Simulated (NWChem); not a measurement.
# One shape, several levels: triplet C5H10

Wanted: a comparison of 4 runs (UHF/STO-3G, UHF/3-21G, UB3LYP/def2-SVP, UM06-2X/def2-SVP) of triplet C5H10. 

The results are computed with NWChem 7.3.0.

**1. The molecule**

The species is C5H10 (15 atoms), meant as a triplet with charge 0. SMILES of the parent species: `C1CCCC1`. The shape is that of a PBE0-D4/def2-TZVP optimisation. This is one conformer, not always the lowest. That shape belongs to the parent species and isn't relaxed for this state.

Bond lengths: C1–C2 1.523 Å, C2–C3 1.528 Å, C3–C4 1.543 Å, C1–C5 1.528 Å, C4–C5 1.543 Å, C1–H6 1.092 Å, C1–H7 1.096 Å, C2–H8 1.096 Å, C2–H9 1.092 Å, C3–H10 1.094 Å, C3–H11 1.092 Å, C4–H12 1.092 Å, C4–H13 1.092 Å, C5–H14 1.092 Å, C5–H15 1.094 Å. Some angles: C1–C2–C3 103.1°, C2–C1–C5 103.1°, C2–C3–C4 105.2°, C3–C4–C5 105.9°, C1–C5–C4 105.1°, C1–C2–H8 109.5°, C1–C2–H9 113.6°, C3–C2–H8 110.2°, C3–C2–H9 113.0°, C2–C1–H6 113.6°.

**2. The energy at UHF/STO-3G (run 1)**

File c5h10.nw:

```
start c5h10
memory 2200 mb

geometry units bohr noautosym nocenter noautoz
   C     -1.50155748     1.79178162     0.59422438
   C     -0.51368425    -0.27204497     2.34123839
   C      1.86875016    -1.18931803     0.99169048
   C      1.27450689    -0.95200623    -1.85300875
   C     -1.15798637     0.64407536    -2.03247604
   H     -3.45171705     2.34271237     0.98711734
   H     -0.32775410     3.48646911     0.79219209
   H     -1.90336995    -1.80308218     2.45694632
   H     -0.15178280     0.37883340     4.26641577
   H      3.45360677     0.04174405     1.48840499
   H      2.40824808    -3.10527356     1.53504343
   H      1.00588232    -2.80325753    -2.72430477
   H      2.83812297    -0.05442411    -2.85707693
   H     -1.06856453     2.06719030    -3.52375341
   H     -2.77273845    -0.57334291    -2.46269109
end

basis spherical bse
   * library STO-3G
end

scf
   triplet
   uhf
   thresh 1e-08
   maxiter 80
end

task scf energy
```

The run is started by

```sh
$ nwchem c5h10.nw > c5h10.out
```

What it wrote:

```text
[...]
  functions       =    35
[...]
  wavefunction    = UHF
[...]
         Total SCF energy =   -192.312388766610
      One electron energy =   -633.365968212205
      Two electron energy =    252.685935459852
 Nuclear repulsion energy =    188.367643985742
                       Sz =      1.0000
                 Sz(Sz+1) =      2.0000
                      S^2 =      2.0206
[...]
```

Run time: 13 s. Hardware: 1 thread of Intel Xeon 6975P-C (Granite Rapids), shared host; peak memory 0.096 GiB.

**3. The energy at UHF/3-21G (run 2)**

File run.py:

```python
from ase import Atoms
from ase.calculators.nwchem import NWChem

molecule = Atoms(['C', 'C', 'C', 'C', 'C', 'H', 'H', 'H', 'H', 'H', 'H', 'H', 'H', 'H', 'H'], positions=[
    [-0.794590, 0.948170, 0.314450],
    [-0.271830, -0.143960, 1.238930],
    [0.988900, -0.629360, 0.524780],
    [0.674440, -0.503780, -0.980570],
    [-0.612780, 0.340830, -1.075540],
    [-1.826570, 1.239710, 0.522360],
    [-0.173440, 1.844960, 0.419210],
    [-1.007220, -0.954150, 1.300160],
    [-0.080320, 0.200470, 2.257690],
    [1.827570, 0.022090, 0.787630],
    [1.274390, -1.643240, 0.812310],
    [0.532290, -1.483420, -1.441640],
    [1.501870, -0.028800, -1.511900],
    [-0.565460, 1.093910, -1.864690],
    [-1.467270, -0.303400, -1.303200],
])

calc = NWChem(
    label='calc',
    theory='scf',
    memory='2200 mb',
    basis='3-21G',
    basispar='spherical bse',
    scf={'nopen': '2', 'uhf': None, 'thresh': '1e-08', 'maxiter': '80'},
    task='energy',
)
molecule.calc = calc

print("Total energy (eV):", round(molecule.get_potential_energy(), 6))
```

The run is started by

```sh
$ export ASE_NWCHEM_COMMAND="nwchem PREFIX.nwi > PREFIX.nwo"
$ python run.py
```

What it wrote:

```text
Total energy (eV): -5270.521918
```

The calculator wrote calc.nwi:

```
title "calc"

permanent_dir calc

scratch_dir calc

start calc

geometry units angstrom nocenter noautosym noautoz
  C  -7.9459000000000002e-01 9.4816999999999996e-01 3.1445000000000001e-01
  C  -2.7183000000000002e-01 -1.4396000000000000e-01 1.2389300000000001e+00
  C  9.8890000000000000e-01 -6.2936000000000003e-01 5.2478000000000002e-01
  C  6.7444000000000004e-01 -5.0378000000000001e-01 -9.8057000000000005e-01
  C  -6.1277999999999999e-01 3.4083000000000002e-01 -1.0755399999999999e+00
  H  -1.8265700000000000e+00 1.2397100000000001e+00 5.2236000000000005e-01
  H  -1.7344000000000001e-01 1.8449599999999999e+00 4.1921000000000003e-01
  H  -1.0072200000000000e+00 -9.5415000000000005e-01 1.3001600000000000e+00
  H  -8.0320000000000003e-02 2.0047000000000001e-01 2.2576900000000002e+00
  H  1.8275699999999999e+00 2.2089999999999999e-02 7.8763000000000005e-01
  H  1.2743899999999999e+00 -1.6432400000000000e+00 8.1230999999999998e-01
  H  5.3229000000000004e-01 -1.4834200000000000e+00 -1.4416400000000000e+00
  H  1.5018700000000000e+00 -2.8799999999999999e-02 -1.5119000000000000e+00
  H  -5.6545999999999996e-01 1.0939099999999999e+00 -1.8646900000000000e+00
  H  -1.4672700000000001e+00 -3.0340000000000000e-01 -1.3031999999999999e+00
end

memory 2200 mb

basis spherical bse noprint
   * library 3-21G
end

scf
  nopen 2
  uhf
  thresh 1e-08
  maxiter 80
end

task scf energy
```

calc.nwo:

```text
Northwest Computational Chemistry Package (NWChem) 7.3.0
             --------------------------------------------------------

           Job information
           ---------------

    nwchem branch   = 7.3.0
    use scalapack   = T
    input           = calc.nwi
    prefix          = calc.
    data base       = calc/calc.db
    status          = startup
    nproc           =        1

           Memory information
           ------------------

    heap     =     72089600 doubles =      550.0 Mbytes
    stack    =     72089597 doubles =      550.0 Mbytes
    global   =    144179200 doubles =     1100.0 Mbytes (distinct from heap & stack)
    total    =    288358397 doubles =     2200.0 Mbytes
    verify   = yes
    hardfail = no

           Directory information
           ---------------------

  0 permanent = calc
  0 scratch   = calc

                                NWChem Input Module
                                -------------------

                                       calc
                                       ----

[... 127 lines left out ...]
 Total energy =    -196.152443
[... 1 line left out ...]
 2-e energy   =     245.120887
[... 8 lines left out ...]
 Convergence threshold     :          1.000E-08
[... 17 lines left out ...]
       Final UHF  results
[... 3 lines left out ...]
      One electron energy =   -632.347836933946
[... 1 line left out ...]
 Nuclear repulsion energy =    188.367657585265
[... 43 lines left out ...]
          Final beta eigenvalues
[... 269 lines left out ...]
                     UHF Final Beta Molecular Orbital Analysis
[... 258 lines left out ...]
    Atom       Charge   Shell Charges
 -----------   ------   -------------------------------------------------------
    1 C    6     3.21   0.99  0.17  0.80  0.56  0.68
    2 C    6     3.19   0.99  0.17  0.80  0.56  0.67
    3 C    6     3.27   0.99  0.17  0.81  0.57  0.72
[... 11 lines of this table left out ...]
   15 H    1     0.36   0.22  0.14

   Mulliken analysis of the spin density
   -------------------------------------

    Atom       Charge   Shell Charges
 -----------   ------   -------------------------------------------------------
    1 C    6     0.00   0.00  0.00  0.00  0.00  0.00
    2 C    6     0.03   0.00  0.00  0.02  0.00  0.01
    3 C    6    -0.11  -0.00 -0.00 -0.01 -0.03 -0.06
[... 11 lines of this table left out ...]
   15 H    1     0.05   0.03  0.02

       Multipole analysis of the density wrt the origin
       ------------------------------------------------

     L   x y z        total         alpha         beta         nuclear
     -   - - -        -----         -----         ----         -------
     0   0 0 0      0.000000    -21.000000    -19.000000     40.000000

     1   1 0 0     -0.861188     -2.577928      1.866633     -0.149893
[... 8 lines of this table left out ...]
     2   0 0 2    -27.686578    -97.287163    -81.173669    150.774255

 Task  times  cpu:       17.6s     wall:       17.6s
 Total times  cpu:       17.7s     wall:       17.7s
```

It took 19 s on 1 thread of Intel Xeon 6975P-C (Granite Rapids), shared host; peak memory 0.096 GiB.

Run 3 isn't shown in full; the table further down has it.

**4. A single-point energy at UM06-2X/def2-SVP (run 4)**

File c5h10.nw:

```
start c5h10
title "C5H10"
memory total 2200 mb

geometry units angstrom noautosym nocenter noautoz
C       -0.794590       0.948170       0.314450
C       -0.271830      -0.143960       1.238930
C        0.988900      -0.629360       0.524780
C        0.674440      -0.503780      -0.980570
C       -0.612780       0.340830      -1.075540
H       -1.826570       1.239710       0.522360
H       -0.173440       1.844960       0.419210
H       -1.007220      -0.954150       1.300160
H       -0.080320       0.200470       2.257690
H        1.827570       0.022090       0.787630
H        1.274390      -1.643240       0.812310
H        0.532290      -1.483420      -1.441640
H        1.501870      -0.028800      -1.511900
H       -0.565460       1.093910      -1.864690
H       -1.467270      -0.303400      -1.303200
end

basis spherical bse
* library def2-SVP
end

dft
xc m06-2x
mult 3
grid fine
convergence energy 1e-08
maxiter 100
mulliken
print medium
end

task dft energy
```

The run is started by

```sh
$ nwchem c5h10.nw > c5h10.out
```

What it wrote:

```text
[...]
          Wavefunction type:  spin polarized.
          No. of atoms     :    15
          No. of electrons :    40
[...]
          Charge           :     0
          Spin multiplicity:     3
[...]
          AO basis - number of functions:   120
[...]
              XC Information
              --------------
                       M06-2X Method XC Functional
                     Hartree-Fock (Exact) Exchange  0.540
                        M06-2X Exchange Functional  1.000
                      M06-2X Correlation Potential  1.000
[...]
 d= 0,ls=0.0,diis     1   -195.9014750560 -3.84D+02  1.68D-02  7.62D-02     6.7
[...]
 d= 0,ls=0.0,diis    25   -195.9521099027 -6.56D-09  9.01D-06  4.05D-10   172.3
[...]
         Total DFT energy =     -195.952109902658
      One electron energy =     -633.645687478845
           Coulomb energy =      279.878790929878
    Exchange-Corr. energy =      -30.552870938956
 Nuclear repulsion energy =      188.367657585265
[...]
      Total Density - Mulliken Population Analysis
     ---------------------------------------------
    Atom       Charge   Shell Charges
 -----------   ------   -------------------------------------------------------
    1 C    6     6.01   1.99  0.90  0.15  2.10  0.85  0.03
    2 C    6     6.01   1.99  0.90  0.14  2.10  0.85  0.03
    3 C    6     5.96   1.99  0.92  0.06  2.08  0.88  0.03
    4 C    6     5.73   1.99  0.95 -0.12  2.05  0.83  0.03
    5 C    6     5.96   1.99  0.92  0.06  2.08  0.88  0.03
    6 H    1     0.97   0.74  0.21  0.02
    7 H    1     1.01   0.73  0.25  0.02
    8 H    1     1.01   0.73  0.26  0.02
    9 H    1     0.97   0.74  0.21  0.02
   10 H    1     1.02   0.69  0.31  0.02
[...]
      <S2> =      2.0034 (Exact =     2.0000)
[...]
```

Wall time 2.9 min (1 thread of Intel Xeon 6975P-C (Granite Rapids), shared host); peak memory 0.12 GiB.

**5. All runs side by side**

| run | level | SCF iteration cap | module | integration grid | energy (Eh) | dipole moment (D) | ⟨S²⟩ | wall time |
| --- | --- | --- | --- | --- | --- | --- | --- | --- |
| 1 | UHF/STO-3G | 80 | scf | – | -192.312389 | 0.00 | 2.021 | 13 s |
| 2 | UHF/3-21G | 80 | scf | – | -193.688110 | 2.80 | 2.009 | 19 s |
| 3 | UB3LYP/def2-SVP | 100 | dft | fine | -196.092248 | 0.17 | 2.002 | 4.7 min |
| 4 | UM06-2X/def2-SVP | 100 | dft | fine | -195.952110 | 1.24 | 2.003 | 2.9 min |

**6. What came out**

| quantity | value |
| --- | --- |
| run 4: total energy | -195.95211 Eh |
| run 4: dipole moment | 1.24 D |
| run 4: HOMO energy (highest over α and β) | -1.07 eV |
| run 4: ⟨S²⟩ | 2.003 |

**Reading.** The dipole moment runs from 0.00 D (UHF/STO-3G) to 2.80 D (UHF/3-21G). A spread this wide suggests that the runs stand on different electronic states. Totals of different functionals can't be ranked against each other. In run 1 the basis is minimal, so dipoles, gaps and forces are rough. All runs together took 8.1 min, the longest 4.7 min.
